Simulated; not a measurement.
in.yaml

```yaml
crystal:
  periodic: [false, false, false]
  atoms:
    - {symbol: Be, position_ang: [0.000000, 0.000000, 1.085610]}
    - {symbol: Be, position_ang: [0.000000, 0.000000, -1.019851]}
    - {symbol: H, position_ang: [0.000000, 0.000000, 2.301610]}
    - {symbol: H, position_ang: [0.000000, 0.000000, -2.367369]}
basis:
  gaussian: {orbitals: cc-pVDZ}
magnetization: {spin_polarized: true, initial_magnetization: 0}
correlation: {method: bccd, electrons: all}
output: {forces: true}
```

```sh
$ dft run in.yaml --threads 1 --pin off --events-out ev --progress --plain --max-ram 2393MiB
```

Log:

```
346 factors; integrals over basis functions are off by at most 1.4e-3 eV
mean field evaluation 1: about -825.6913 eV, gradient 7.4e0 eV
mean field evaluation 2: about -825.7567 eV, gradient 7.6e0 eV
mean field evaluation 4: about -826.5756 eV, gradient 2.0e-1 eV
mean field evaluation 8: about -826.5749 eV, gradient 1.5e-3 eV
mean field evaluation 16: about -826.5729 eV, gradient 4.1e-1 eV
mean field evaluation 32: about -823.3004 eV, gradient 4.2e-2 eV
mean field -826.57485926 eV, -30.3760658053 hartree, gradient 1.4e-6 eV, S^2 0.000000; 3 other end points of the search recorded, 0 dependent functions left out
determinant -826.57485926 eV, -30.3760658053 hartree, with singles and doubles -829.59030235 eV, -30.4868812948 hartree
determinant -823.30054470 eV, -30.2557369645 hartree, with singles and doubles -826.36966685 eV, -30.3685251234 hartree
reference -826.57485926 eV, -30.3760658053 hartree; 5, 5 occupied and 33, 33 virtual orbitals, 346 factors
second order -2.20202912 eV of doubles, -0.00000000 eV of singles
cycle   1  -2.96228659 eV  change   -1.2e-1 eV  update   1.7e-2
cycle   2  -2.96136341 eV  change    9.2e-4 eV  update   3.7e-3
cycle   3  -2.96252831 eV  change   -1.2e-3 eV  update   1.2e-3
cycle   4  -2.96297090 eV  change   -4.4e-4 eV  update   2.8e-4
cycle   5  -2.96300076 eV  change   -3.0e-5 eV  update   8.2e-5
cycle   6  -2.96300522 eV  change   -4.5e-6 eV  update   2.8e-5
cycle   7  -2.96300987 eV  change   -4.6e-6 eV  update   9.8e-6
cycle   8  -2.96301170 eV  change   -1.8e-6 eV  update   3.2e-6
cycle   9  -2.96301144 eV  change    2.6e-7 eV  update   1.1e-6
cycle  10  -2.96301116 eV  change    2.8e-7 eV  update   3.9e-7
the calculation of the forces begins
Total energy: -829.53787043 eV, -30.4849544572 hartree
Atom 0 at     0.000000     0.000000     1.085610 Å, force    -0.000000     0.000000    -2.589059 eV/Å
Atom 1 at     0.000000     0.000000    -1.019851 Å, force    -0.000000    -0.000000     0.030333 eV/Å
Atom 2 at     0.000000     0.000000     2.301610 Å, force     0.000000    -0.000000     2.587926 eV/Å
Atom 3 at     0.000000     0.000000    -2.367369 Å, force     0.000000    -0.000000    -0.029200 eV/Å
Dipole moment:     0.000000     0.000000     0.055149 e Å
```

Forces (eV/Å):
```
Be   0.000  0.000 -2.589
Be   0.000  0.000  0.030
H    0.000  0.000  2.588
H    0.000  0.000 -0.029
```

Ran on 1 thread of Arm Neoverse V1, shared host: 2.2 s wall, 0.15 GiB peak host memory.
